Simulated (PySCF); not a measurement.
# Cyclopropane, 1,1-dimethyl- (C₅H₁₀): NMR shifts, electronic excitations and K edges in gas and solvents, part 2 of 2

PySCF 2.14.0. Atoms count from 0. Earlier steps stand in the parts before.

## Step 6: Ultraviolet spectrum: wB97X-D/def2-SVPD in acetone

The job: settings as JSON, then the geometry in Å.

```
{"job": {"kind": "uv", "xc": "wB97X-D", "basis": "def2-SVPD", "solvent": "acetone", "nstates": 6, "ntriplets": 0}, "charge": 0, "multiplicity": 1}
C     -1.180921    -0.875369    -0.184125
C      0.140097    -0.144077    -0.214457
C      1.326593    -1.011373    -0.561079
C      0.144455     1.281777    -0.690551
C      0.346311     0.975841     0.767391
H     -1.409313    -1.319931    -1.166921
H     -2.009195    -0.200088     0.079001
H     -1.164123    -1.691000     0.556936
H      2.261198    -0.430258    -0.571988
H      1.204300    -1.469385    -1.556252
H      1.447312    -1.827106     0.170820
H      1.006908     1.628975    -1.266286
H     -0.805662     1.727268    -0.999642
H      1.345974     1.115794     1.189031
H     -0.466639     1.207646     1.461665
```

Level: TDDFT wB97X-D/def2-SVPD, vertical, IEF-PCM acetone (non-equilibrium linear response), core orbitals frozen in the response.

What it wrote:

```text
coarse grid: 11632 points
cycle   1  E = -196.2860284800  dE =  6.237e-01  |g| = 2.304e-01  |ddm| = 6.491e+00
cycle   2  E = -196.2979609474  dE = -1.193e-02  |g| = 1.355e-01  |ddm| = 8.176e-01
cycle   3  E = -196.3025883744  dE = -4.627e-03  |g| = 2.372e-02  |ddm| = 3.392e-01
cycle   4  E = -196.3027486536  dE = -1.603e-04  |g| = 7.354e-03  |ddm| = 7.495e-02
cycle   5  E = -196.3027613606  dE = -1.271e-05  |g| = 1.329e-03  |ddm| = 1.557e-02
cycle   6  E = -196.3027618885  dE = -5.279e-07  |g| = 2.065e-04  |ddm| = 6.359e-03
final grid: 109760 points
cycle   7  E = -196.3362664840  dE = -9.382e-05  |g| = 3.278e-03  |ddm| = 2.593e-01
cycle   8  E = -196.3362690101  dE = -2.526e-06  |g| = 2.181e-03  |ddm| = 2.664e-02
cycle   9  E = -196.3362701458  dE = -1.136e-06  |g| = 3.923e-04  |ddm| = 6.008e-03
cycle  10  E = -196.3362702015  dE = -5.568e-08  |g| = 1.175e-04  |ddm| = 2.651e-03
cycle  11  E = -196.3362702052  dE = -3.645e-09  |g| = 2.962e-05  |ddm| = 3.371e-04
cycle  12  E = -196.3362702055  dE = -3.250e-10  |g| = 6.040e-06  |ddm| = 1.801e-04
converged SCF energy = -196.3362702055

Static polarisability (au): isotropic 80.198, principal 77.694 78.637 84.262

Singlet excitations
state   eV       nm        f      main configurations
  1   7.8444    158.1   0.05365   H->L 0.95
  2   8.3363    148.7   0.03664   H-1->L 0.77, H->L+1 0.13
  3   8.6114    144.0   0.00362   H->L+1 0.82, H-1->L 0.11
  4   8.7505    141.7   0.00000   H->L+3 0.73, H->L+4 0.24
  5   8.7525    141.7   0.00003   H->L+2 0.91
  6   9.0418    137.1   0.14304   H-1->L+1 0.93
```

Wall time 21 s (1 thread of Arm Neoverse V1, shared host); peak memory 0.89 GiB.

This run: HOMO -9.41 eV, LUMO 2.52 eV; lowest singlet 7.84 eV.

## Step 7: TDDFT and polarisability: wB97X-D/def2-SVPD in cyclohexane

The job, as its differences from that of step 6:

```diff
@@ -1,2 +1,2 @@
-{"job": {"kind": "uv", "xc": "wB97X-D", "basis": "def2-SVPD", "solvent": "acetone", "nstates": 6, "ntriplets": 0}, "charge": 0, "multiplicity": 1}
+{"job": {"kind": "uv", "xc": "wB97X-D", "basis": "def2-SVPD", "solvent": "cyclohexane", "nstates": 6, "ntriplets": 0}, "charge": 0, "multiplicity": 1}
 C     -1.180921    -0.875369    -0.184125
```

Level: TDDFT wB97X-D/def2-SVPD, vertical, IEF-PCM cyclohexane (non-equilibrium linear response), core orbitals frozen in the response.

What it wrote:

```text
coarse grid: 11632 points
cycle   1  E = -196.2844535708  dE =  6.250e-01  |g| = 2.336e-01  |ddm| = 6.489e+00
cycle   2  E = -196.2964630644  dE = -1.201e-02  |g| = 1.414e-01  |ddm| = 7.895e-01
cycle   3  E = -196.3015145399  dE = -5.051e-03  |g| = 2.463e-02  |ddm| = 3.517e-01
cycle   4  E = -196.3016809439  dE = -1.664e-04  |g| = 8.671e-03  |ddm| = 7.392e-02
cycle   5  E = -196.3016985589  dE = -1.762e-05  |g| = 1.372e-03  |ddm| = 1.746e-02
cycle   6  E = -196.3016990908  dE = -5.319e-07  |g| = 2.436e-04  |ddm| = 5.978e-03
final grid: 109760 points
cycle   7  E = -196.3352201698  dE = -9.386e-05  |g| = 3.290e-03  |ddm| = 2.584e-01
cycle   8  E = -196.3352226283  dE = -2.458e-06  |g| = 2.245e-03  |ddm| = 2.637e-02
cycle   9  E = -196.3352238294  dE = -1.201e-06  |g| = 3.994e-04  |ddm| = 5.966e-03
cycle  10  E = -196.3352238846  dE = -5.523e-08  |g| = 1.260e-04  |ddm| = 2.457e-03
cycle  11  E = -196.3352238887  dE = -4.025e-09  |g| = 2.941e-05  |ddm| = 3.179e-04
cycle  12  E = -196.3352238890  dE = -2.863e-10  |g| = 6.498e-06  |ddm| = 1.444e-04
converged SCF energy = -196.3352238890

Static polarisability (au): isotropic 67.271, principal 64.350 66.093 71.372

Singlet excitations
state   eV       nm        f      main configurations
  1   7.8080    158.8   0.05476   H->L 0.95
  2   8.2994    149.4   0.03646   H-1->L 0.80, H->L+1 0.09
  3   8.6123    144.0   0.00185   H->L+1 0.86
  4   8.6924    142.6   0.00000   H->L+2 0.74, H->L+4 0.23
  5   8.7488    141.7   0.00000   H->L+3 0.92
  6   9.0302    137.3   0.14125   H-1->L+1 0.93
```

Run time: 20 s. Hardware: 1 thread of Arm Neoverse V1, shared host; peak memory 0.89 GiB.

In short: HOMO -9.44 eV, LUMO 2.46 eV; lowest singlet 7.81 eV.

## Step 8: Core excitations: BHandHLYP/aug-pcX-1+pcseg-1

The job, as its differences from that of step 7:

```diff
@@ -1,2 +1,2 @@
-{"job": {"kind": "uv", "xc": "wB97X-D", "basis": "def2-SVPD", "solvent": "cyclohexane", "nstates": 6, "ntriplets": 0}, "charge": 0, "multiplicity": 1}
+{"job": {"kind": "xas", "xc": "BHandHLYP", "basis": {"default": "aug-pcX-1", "H": "pcseg-1"}}, "charge": 0, "multiplicity": 1}
 C     -1.180921    -0.875369    -0.184125
```

Method: core-valence-separated TDA BHandHLYP/aug-pcX-1 H:pcseg-1, K edges, non-relativistic, gas phase.

What it wrote:

```text
coarse grid: 11632 points
cycle   1  E = -196.3040278259  dE =  6.166e-01  |g| = 2.997e-01  |ddm| = 4.066e+00
cycle   2  E = -196.3209637223  dE = -1.694e-02  |g| = 1.963e-01  |ddm| = 6.987e-01
cycle   3  E = -196.3304039491  dE = -9.440e-03  |g| = 4.352e-02  |ddm| = 2.857e-01
cycle   4  E = -196.3308487395  dE = -4.448e-04  |g| = 1.496e-02  |ddm| = 7.353e-02
cycle   5  E = -196.3308970188  dE = -4.828e-05  |g| = 1.978e-03  |ddm| = 1.891e-02
cycle   6  E = -196.3308979288  dE = -9.101e-07  |g| = 4.305e-04  |ddm| = 3.548e-03
final grid: 109760 points
cycle   7  E = -196.3683908119  dE = -6.638e-05  |g| = 3.228e-03  |ddm| = 5.915e-02
cycle   8  E = -196.3683914345  dE = -6.226e-07  |g| = 2.611e-03  |ddm| = 7.565e-03
cycle   9  E = -196.3683931267  dE = -1.692e-06  |g| = 2.756e-04  |ddm| = 3.487e-03
cycle  10  E = -196.3683931428  dE = -1.609e-08  |g| = 1.371e-04  |ddm| = 5.502e-04
cycle  11  E = -196.3683931469  dE = -4.100e-09  |g| = 1.304e-05  |ddm| = 1.555e-04
cycle  12  E = -196.3683931469  dE = -5.195e-11  |g| = 6.360e-06  |ddm| = 3.521e-05
converged SCF energy = -196.3683931469

C K edge
   eV          f      from atoms
  285.383   0.01427   C0
  285.383   0.00857   C2
  285.675   0.00932   C3 C4
  285.682   0.01154   C4 C3
  285.990   0.00000   C4 C3
  286.004   0.04923   C3 C4
  286.046   0.02581   C0 C2
  286.048   0.03800   C2 C0
  286.098   0.03505   C0
  286.099   0.02071   C2
  286.331   0.01580   C3 C4
  286.336   0.02145   C4 C3
  286.796   0.00108   C1
  286.811   0.00264   C3 C4
  286.820   0.00487   C4 C3
  286.832   0.03520   C1
  286.861   0.00150   C0
  286.863   0.00113   C2
  287.046   0.00735   C0
  287.047   0.00735   C2
  287.134   0.00373   C4 C3
  287.137   0.02245   C3 C4
  287.164   0.01249   C0 C2
  287.166   0.00005   C2 C0
```

It took 14 s on 1 thread of Arm Neoverse V1, shared host; peak memory 0.75 GiB.

## Step 9: Run by run: NMR shifts

Shifts (ppm), means over like atoms, with basis size and wall time:

| run | C0 | C3 | C1 | H5 | H11 | functions | time |
| --- | --- | --- | --- | --- | --- | --- | --- |
| PBE0/pcSseg-1 in acetone | 27.4 | 15.6 | 12.1 | 1.06 | 0.25 | 135 | 12 s |
| PBE0/pcSseg-1 in cyclohexane | 27.3 | 15.7 | 11.5 | 1.05 | 0.24 | 135 | 11 s |

The continuum's effect on the ground state:

| solvent | ε | polarisation energy (Eh) | μ (D) |
| --- | --- | --- | --- |
| cyclohexane | 2.02 | -0.0007 | 0.20 |
| acetone | 20.49 | -0.0018 | 0.22 |

## Step 10: Side by side: electronic excitations

Excitations and ground-state properties, with basis size and wall time:

| run | lowest singlet (eV) | brightest (eV) | f | gap (eV) | α (Å³) | μ (D) | functions | time |
| --- | --- | --- | --- | --- | --- | --- | --- | --- |
| wB97X-D/def2-SVPD | 7.80 | 9.06 | 0.092 | 11.88 | 8.89 | 0.12 | 180 | 23 s |
| wB97X-D/def2-SVPD in acetone | 7.84 | 9.04 | 0.143 | 11.93 | 11.88 | 0.16 | 180 | 21 s |
| wB97X-D/def2-SVPD in cyclohexane | 7.81 | 9.03 | 0.141 | 11.90 | 9.97 | 0.14 | 180 | 20 s |

The continuum's effect on the ground state:

| solvent | ε | polarisation energy (Eh) | μ (D) |
| --- | --- | --- | --- |
| cyclohexane | 2.02 | -0.0007 | 0.14 |
| acetone | 20.49 | -0.0018 | 0.16 |

## Step 11: What came out

The summary covers parts 1 to 2.

```
                                                                        quantity                                                  value
                                                                     point group                                                    C2v
                                            rotational constants (main isotopes)                                   6.18, 5.21, 3.82 GHz
13C shifts against TMS (PBE0/pcSseg-1, acetone, means over atoms taken as alike)                                   27.4, 15.6, 12.1 ppm
 1H shifts against TMS (PBE0/pcSseg-1, acetone, means over atoms taken as alike)                                         1.06, 0.25 ppm
                                              lowest singlet (wB97X-D/def2-SVPD)                            7.80 eV (159 nm), f = 0.041
                                        brightest single state of those computed                            state 6, 9.06 eV, f = 0.092
                                                                        C K edge  first line 285.38 eV, strongest 286.00 eV (f = 0.049)
                                                        range of the shift of C1                                       11.5 to 12.1 ppm
                                                     range of the lowest singlet                                        7.80 to 7.84 eV
```

What this shows: The optimisation took 4 steps and gained 0.168 eV; among the close pairs (by a distance rule), C3–H12 changed most, from 1.138 to 1.094 Å. The first singlet state (HOMO→LUMO 0.95) lies at 7.80 eV and is weak; of the 6 states computed, the strongest absorption comes from state 6 at 9.06 eV (the last computed, so partners may be missing). The dipole moment, 0.12 D, compares with 0.14 D measured (one conformer here). At the C edge the strongest single line lifts a 1s electron of C3 and C4 into several orbitals, led by LUMO+4 (weight 0.42), 0.6 eV above the first line. Absolute edge energies from this method are off by several eV; spacings are better. Across the 2 runs the shift of C1 moves most, between 11.5 (PBE0/pcSseg-1 in cyclohexane) and 12.1 ppm (PBE0/pcSseg-1 in acetone). Most of that comes from the computed reference, not from the atom's own shielding. The continuum holds electrostatics alone: no hydrogen bonds to the solvent, and the gas-phase geometry is kept. The lowest singlet runs from 7.80 eV (wB97X-D/def2-SVPD) to 7.84 eV (wB97X-D/def2-SVPD in acetone), while the orbital gap spans 11.88 to 11.93 eV. The lowest state need not be the same one in every run.
